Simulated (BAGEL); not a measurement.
# AlNH3S (SMILES [NH2][Al][SH]) at ROHF/def2-SVPD (density fitting with qzvpp-jkfit)

What is the vertical doublet–quartet gap of AlNH3S at ROHF/def2-SVPD (density fitting with qzvpp-jkfit)? 

The calculation is run with BAGEL 1.2.2.

1 further run of the same task is left out (it didn't finish).

## (1) The structure to begin with

The species is AlNH3S (6 atoms), meant as a doublet with charge 0. As SMILES, `[NH2][Al][SH]`. Geometry: relaxed at PBE0-D4/def2-TZVP. This is one conformer, not always the lowest.

Bond lengths: N1–Al2 1.770 Å, Al2–S3 2.208 Å, N1–H4 1.009 Å, N1–H5 1.007 Å, S3–H6 1.343 Å. Angles: N1–Al2–S3 115.8°, Al2–N1–H4 125.1°, Al2–N1–H5 124.5°, Al2–S3–H6 93.4°, H4–N1–H5 110.4°.

## (2) The energy at ROHF/def2-SVPD (density fitting with qzvpp-jkfit)

hf.json

```json
{ "bagel": [

{
  "title": "molecule",
  "basis": "def2-svpd.json",
  "df_basis": "qzvpp-jkfit",
  "angstrom": true,
  "geometry": [
    { "atom": "N", "xyz": [      -0.909500,       0.196700,      -0.977100 ] },
    { "atom": "Al", "xyz": [       0.142900,      -0.793800,       0.045400 ] },
    { "atom": "S", "xyz": [       1.372100,       0.308200,       1.511800 ] },
    { "atom": "H", "xyz": [      -0.980700,       1.201900,      -0.933300 ] },
    { "atom": "H", "xyz": [      -1.523300,      -0.168400,      -1.686700 ] },
    { "atom": "H", "xyz": [       1.940700,      -0.808600,       1.993700 ] }
  ]
},

{
  "title": "rohf",
  "nopen": 1
},

{
  "title": "print",
  "file": "orbitals.molden",
  "orbitals": true
}

]}
```

The basis set def2-SVPD is read from a file made from the Basis Set Exchange's data (not shown).

Run with:

```sh
BAGEL_NUM_THREADS=1 BAGEL hf.json > hf.out
```

Log:

```text
* using 1 threads per process

  ===============================================================
  ===============================================================

  *** Geometry ***

  { "atom" : "N", "xyz" : [     -1.718706,      0.371709,     -1.846451 ] },
  { "atom" : "Al", "xyz" : [      0.270042,     -1.500065,      0.085794 ] },
  { "atom" : "S", "xyz" : [      2.592893,      0.582414,      2.856888 ] },
  { "atom" : "H", "xyz" : [     -1.853254,      2.271262,     -1.763681 ] },
  { "atom" : "H", "xyz" : [     -2.878620,     -0.318230,     -3.187401 ] },
  { "atom" : "H", "xyz" : [      3.667391,     -1.528033,      3.767547 ] },

  Number of auxiliary basis functions:      387

  Since a DF basis is specified, we compute 2- and 3-index integrals:
    o Being stored without compression. Storage requirement is 0.028 GB

  Number of basis functions:       95
  Number of electrons      :       39

    * METHOD: MOLECULE                             0.15

  *** Open-shell HF ***

  === Nuclear Repulsion ===
   122.1536830067

      * DIIS with orbital gradients will be used.

  === ROHF iteration (def2-svpd.json) ===
      0       -695.24567359          0.03929524           0.12
      1       -695.38705696          0.02864829           0.12
      2       -695.43768618          0.01737194           0.12
      3       -695.46840870          0.00163859           0.12
      4       -695.46989930          0.00055264           0.12
      5       -695.47016601          0.00017248           0.12
      6       -695.47021521          0.00003910           0.12
      7       -695.47022774          0.00000871           0.12
      8       -695.47023022          0.00000330           0.12
      9       -695.47023051          0.00000125           0.12
     10       -695.47023057          0.00000058           0.12
     11       -695.47023058          0.00000020           0.12
     12       -695.47023059          0.00000007           0.12
     13       -695.47023059          0.00000003           0.12
     14       -695.47023059          0.00000001           0.12
    * SCF iteration converged.

    * S^2 (ROHF) is 0.7500

    * Permanent dipole moment:
           (    0.382960,     0.394056,     0.462918) a.u.

    * METHOD: ROHF                                 1.95

    * METHOD: PRINT                                0.02

  ===============================================================
```

Run time: 2.3 s. Hardware: 1 thread of Arm Neoverse V1, shared host; peak memory 0.11 GiB.

## (3) The quartet, same level

hf.json

```json
{ "bagel" : [

{
  "title" : "molecule",
  "basis" : "def2-svpd.json",
  "df_basis" : "qzvpp-jkfit",
  "angstrom" : true,
  "geometry" : [
    { "atom" : "N", "xyz" : [   -0.909500,    0.196700,   -0.977100 ] },
    { "atom" : "Al", "xyz" : [    0.142900,   -0.793800,    0.045400 ] },
    { "atom" : "S", "xyz" : [    1.372100,    0.308200,    1.511800 ] },
    { "atom" : "H", "xyz" : [   -0.980700,    1.201900,   -0.933300 ] },
    { "atom" : "H", "xyz" : [   -1.523300,   -0.168400,   -1.686700 ] },
    { "atom" : "H", "xyz" : [    1.940700,   -0.808600,    1.993700 ] }
  ]
},
{ "title" : "rohf", "nopen" : 3 },
{ "title" : "print", "file" : "orbitals.molden", "orbitals" : true }

]}
```

The basis set def2-SVPD is read from a file made from the Basis Set Exchange's data (not shown).

Run with:

```sh
BAGEL_NUM_THREADS=1 BAGEL hf.json > hf.out
```

Log:

```text
* using 1 threads per process

  ===============================================================
  ===============================================================

  *** Geometry ***

  { "atom" : "N", "xyz" : [     -1.718706,      0.371709,     -1.846451 ] },
  { "atom" : "Al", "xyz" : [      0.270042,     -1.500065,      0.085794 ] },
  { "atom" : "S", "xyz" : [      2.592893,      0.582414,      2.856888 ] },
  { "atom" : "H", "xyz" : [     -1.853254,      2.271262,     -1.763681 ] },
  { "atom" : "H", "xyz" : [     -2.878620,     -0.318230,     -3.187401 ] },
  { "atom" : "H", "xyz" : [      3.667391,     -1.528033,      3.767547 ] },

  Number of auxiliary basis functions:      387

  Since a DF basis is specified, we compute 2- and 3-index integrals:
    o Being stored without compression. Storage requirement is 0.028 GB

  Number of basis functions:       95
  Number of electrons      :       39

    * METHOD: MOLECULE                             0.15

  *** Open-shell HF ***

  === Nuclear Repulsion ===
   122.1536830067

      * DIIS with orbital gradients will be used.

  === ROHF iteration (def2-svpd.json) ===
      0       -694.98287578          0.04031309           0.12
      1       -695.03501658          0.04504242           0.12
      2       -695.11685544          0.03390665           0.12
      3       -695.24982691          0.00279654           0.12
      4       -695.25776645          0.00154660           0.12
      5       -695.26063983          0.00091586           0.12
      6       -695.26219290          0.00061425           0.12
      7       -695.26311739          0.00037775           0.12
      8       -695.26354705          0.00015823           0.12
      9       -695.26363113          0.00008455           0.12
     10       -695.26363190          0.00002638           0.12
     11       -695.26364576          0.00001091           0.12
     12       -695.26364551          0.00000525           0.12
     13       -695.26364581          0.00000294           0.12
     14       -695.26364591          0.00000198           0.12
     15       -695.26364590          0.00000129           0.12
     16       -695.26364598          0.00000088           0.12
     17       -695.26364595          0.00000045           0.12
     18       -695.26364602          0.00000028           0.12
     19       -695.26364604          0.00000019           0.12
     20       -695.26364606          0.00000017           0.12
     21       -695.26364606          0.00000017           0.12
     22       -695.26364606          0.00000017           0.12
     23       -695.26364606          0.00000016           0.12
     24       -695.26364606          0.00000014           0.12
     25       -695.26364606          0.00000010           0.12
     26       -695.26364606          0.00000006           0.12
     27       -695.26364606          0.00000003           0.12
     28       -695.26364606          0.00000002           0.12
     29       -695.26364606          0.00000001           0.12
     30       -695.26364606          0.00000001           0.12
    * SCF iteration converged.

    * S^2 (ROHF) is 3.7500

    * Permanent dipole moment:
           (    0.969470,    -0.316879,     1.013469) a.u.

    * METHOD: ROHF                                 3.83

    * METHOD: PRINT                                0.02

  ===============================================================
```

Wall time 4.2 s (1 thread of Arm Neoverse V1, shared host); peak memory 0.11 GiB.

## (4) Summary of results

Level: ROHF/def2-SVPD (density fitting with qzvpp-jkfit).

| quantity | value |
| --- | --- |
| doublet: total energy | -695.47023 Eh |
| doublet: dipole moment | 1.83 D |
| doublet: ⟨S²⟩ | 0.750 |
| quartet: total energy | -695.26365 Eh |
| quartet: dipole moment | 3.65 D |
| quartet: ⟨S²⟩ | 3.750 |
| vertical energy of the quartet above the doublet | 5.621 eV |

In words: At this shape the quartet lies 5.62 eV (542 kJ/mol) above the doublet.
